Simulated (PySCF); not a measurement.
**MP2/STO-3G run of [SiPH4]− (SMILES [SiH2-]P)**

Aim: the vertical ionisation energy of [SiPH4]− at MP2/STO-3G, from 2 runs. 

The calculation is run with PySCF 2.14.0.

5 further runs of the same task are left out: 5 set aside as unsound or not needed.

## 1. The structure to begin with

[SiPH4]− has 6 atoms, charge -1, and is taken as a singlet. As SMILES, `[SiH2-]P`. The coordinates come from a GFN2-xTB relaxation. This is one conformer, not always the lowest.

Bond lengths: Si1–P2 2.225 Å, Si1–H3 1.503 Å, Si1–H4 1.503 Å, P2–H5 1.375 Å, P2–H6 1.375 Å. Angles: Si1–P2–H5 94.0°, Si1–P2–H6 94.1°, P2–Si1–H3 96.4°, P2–Si1–H4 96.5°, H5–P2–H6 91.3°, H3–Si1–H4 96.7°.

## 2. The energy at MP2/STO-3G

calc.py reads:

```python
# [SiH2-]P
from pyscf import gto, scf, mp

molecule = gto.M(
    atom='''
Si     0.357650    -1.019850    -0.132620
P     -0.355230     1.071380     0.132600
H     -0.387090    -1.600590     1.036860
H     -0.642080    -1.408110    -1.185860
H      0.407400     1.565440    -0.899820
H      0.619350     1.391730     1.048840
''',
    verbose=4,
    basis='sto-3g',
    charge=-1,
    max_memory=1860,
)

mf = scf.RHF(molecule)
mf.conv_tol = 1e-10
mf.kernel()
if not mf.converged:
    mf = mf.newton().run(mf.mo_coeff, mf.mo_occ)

pt = mp.MP2(mf, frozen=10).run()
energy = pt.e_tot
print('E(%s) = %.9f' % ('MP2', energy))
```

Run with:

```bash
OMP_NUM_THREADS=1 python calc.py
```

Output:

```text
PySCF version 2.14.0

[INPUT] num. atoms = 6
[INPUT] num. electrons = 34
[INPUT] charge = -1
[INPUT] spin (= nelec alpha-beta = 2S) = 0
[INPUT] symmetry False subgroup None
[INPUT] Mole.unit = angstrom
[INPUT] Symbol           X                Y                Z      unit          X                Y                Z       unit  Magmom
[INPUT]  1 Si     0.357650000000  -1.019850000000  -0.132620000000 AA    0.675860548451  -1.927237188138  -0.250615478640 Bohr   0.0
[INPUT]  2 P     -0.355230000000   1.071380000000   0.132600000000 AA   -0.671287411229   2.024614775337   0.250577684117 Bohr   0.0
[INPUT]  3 H     -0.387090000000  -1.600590000000   1.036860000000 AA   -0.731494085558  -3.024676737718   1.959381429517 Bohr   0.0
[INPUT]  4 H     -0.642080000000  -1.408110000000  -1.185860000000 AA   -1.213355350061  -2.660942253261  -2.240950622077 Bohr   0.0
[INPUT]  5 H      0.407400000000   1.565440000000  -0.899820000000 AA    0.769874423148   2.958252864439  -1.700413361406 Bohr   0.0
[INPUT]  6 H      0.619350000000   1.391730000000   1.048840000000 AA    1.170401875249   2.629988539341   1.982020348489 Bohr   0.0

nuclear repulsion = 83.5745441266326
number of shells = 14
number of NR pGTOs = 66
number of NR cGTOs = 22
basis = sto-3g
ecp = {}

******** <class 'pyscf.scf.hf.RHF'> ********
method = RHF
initial guess = minao
damping factor = 0
level_shift factor = 0
DIIS = <class 'pyscf.scf.diis.CDIIS'>
diis_start_cycle = 1
diis_space = 8
diis_damp = 0
SCF conv_tol = 1e-10
SCF conv_tol_grad = None
SCF max_cycles = 50
direct_scf = True
direct_scf_tol = 1e-13
Set gradient conv threshold to 1e-05
Initial guess from minao.
init E= -624.201101365343
  HOMO = -0.0997755383694285  LUMO = 0.305522928968469  gap/eV = 11.02873
cycle= 1 E= -624.608319893043  delta_E= -0.407  |g|= 0.223  |ddm|= 2.78
  HOMO = 0.149725036493371  LUMO = 0.722895935154143  gap/eV = 15.59677
cycle= 2 E= -624.633476446537  delta_E= -0.0252  |g|= 0.0336  |ddm|= 0.447
  HOMO = 0.115003805642923  LUMO = 0.716839075117353  gap/eV = 16.37677
cycle= 3 E= -624.634253067003  delta_E= -0.000777  |g|= 0.00873  |ddm|= 0.0957
  HOMO = 0.113411437836872  LUMO = 0.718529273036284  gap/eV = 16.46610
cycle= 4 E= -624.63431720243  delta_E= -6.41e-05  |g|= 0.00107  |ddm|= 0.035
  HOMO = 0.113625768560052  LUMO = 0.718874417306089  gap/eV = 16.46965
cycle= 5 E= -624.634318187235  delta_E= -9.85e-07  |g|= 0.000145  |ddm|= 0.00468
  HOMO = 0.113583407972936  LUMO = 0.718871591246578  gap/eV = 16.47073
cycle= 6 E= -624.634318207507  delta_E= -2.03e-08  |g|= 3.71e-05  |ddm|= 0.00062
  HOMO = 0.113589929928814  LUMO = 0.718871819508909  gap/eV = 16.47056
cycle= 7 E= -624.634318208788  delta_E= -1.28e-09  |g|= 6.27e-06  |ddm|= 0.000156
  HOMO = 0.113590436716379  LUMO = 0.718872712807801  gap/eV = 16.47057
cycle= 8 E= -624.634318208828  delta_E= -3.98e-11  |g|= 8.34e-07  |ddm|= 2.81e-05
  HOMO = 0.113590346074033  LUMO = 0.718872669715021  gap/eV = 16.47057
Extra cycle  E= -624.63431820883  delta_E= -1.59e-12  |g|= 3.14e-07  |ddm|= 2.52e-06
converged SCF energy = -624.63431820883

******** <class 'pyscf.mp.mp2.RMP2'> ********
nocc = 7, nmo = 12
frozen orbitals 10
E(RMP2) = -624.698923486641  E_corr = -0.0646052778109166
E(SCS-RMP2) = -624.710081503218  E_corr = -0.0757632943884972
E_corr(same-spin) = -0.0020342757514647
E_corr(oppo-spin) = -0.0625710020594519
E(MP2) = -624.698923487
```

Wall time 0.76 s (1 thread of Arm Neoverse V1, shared host); peak memory 0.12 GiB.

## 3. Doublet neutral SiPH4, same level

calc.py reads:

```python
from pyscf import gto, mp

molecule = gto.M(
    atom='''
Si       0.357650      -1.019850      -0.132620
P       -0.355230       1.071380       0.132600
H       -0.387090      -1.600590       1.036860
H       -0.642080      -1.408110      -1.185860
H        0.407400       1.565440      -0.899820
H        0.619350       1.391730       1.048840
''',
    charge=0,
    spin=1,
    basis='sto-3g',
    verbose=3,
    max_memory=1860,
)

myscf = molecule.UHF()
myscf.conv_tol = 1e-10
myscf.kernel()
if not myscf.converged:
    myscf = myscf.newton().run(myscf.mo_coeff, myscf.mo_occ)

pt = mp.MP2(myscf, frozen=10).run()
etot = pt.e_tot
print('Final energy', etot)
```

Run with:

```bash
OMP_NUM_THREADS=1 python calc.py
```

Output:

```text
converged SCF energy = -624.774335931071  <S^2> = 0.75362375  2S+1 = 2.0036205
E(UMP2) = -624.843313368209  E_corr = -0.0689774371380641
E(SCS-UMP2) = -624.854125158178  E_corr = -0.0797892271072827
Final energy -624.8433133682091
```

Run time: 0.76 s. Hardware: 1 thread of Arm Neoverse V1, shared host; peak memory 0.12 GiB.

## 4. Summary of results

Level: MP2/STO-3G, 10 core orbitals frozen.

```
                                                                         quantity          value
                                                   singlet [SiPH4]−: total energy  -624.69892 Eh
                            singlet [SiPH4]−: HOMO energy (Hartree–Fock orbitals)        3.09 eV
                            singlet [SiPH4]−: LUMO energy (Hartree–Fock orbitals)       19.56 eV
          singlet [SiPH4]−: HOMO–LUMO gap (to an unbound level, set by the basis)       16.47 eV
                   singlet [SiPH4]−: correlation energy (10 core orbitals frozen)      -64.6 mEh
                                              doublet neutral SiPH4: total energy  -624.84331 Eh
                      doublet neutral SiPH4: dipole moment (Hartree–Fock density)         1.90 D
doublet neutral SiPH4: HOMO energy (Hartree–Fock orbitals) (highest over α and β)       -6.45 eV
 doublet neutral SiPH4: LUMO energy (Hartree–Fock orbitals) (lowest over α and β)        4.57 eV
              doublet neutral SiPH4: correlation energy (10 core orbitals frozen)      -69.0 mEh
                         doublet neutral SiPH4: ⟨S²⟩ of the reference determinant          0.754
                              vertical detachment energy (to the doublet neutral)      -3.929 eV
```

What this shows: The species is unbound against losing an electron at this level, by 3.93 eV (−91 kcal/mol); missing correlation or diffuse functions can give that sign where the real anion is bound. In a minimal basis such a difference can be off by several eV, whatever the method. Mulliken charges (singlet [SiPH4]−) of the mean-field density run from -0.32 on H3 to +0.02 on Si1. The HOMO (singlet [SiPH4]−) lies at positive energy, 3.09 eV: the electron is unbound at this level or held by a compact basis; values depend on the basis. Mulliken charges (doublet neutral SiPH4) of the mean-field density run from -0.18 on H3 to +0.39 on Si1.
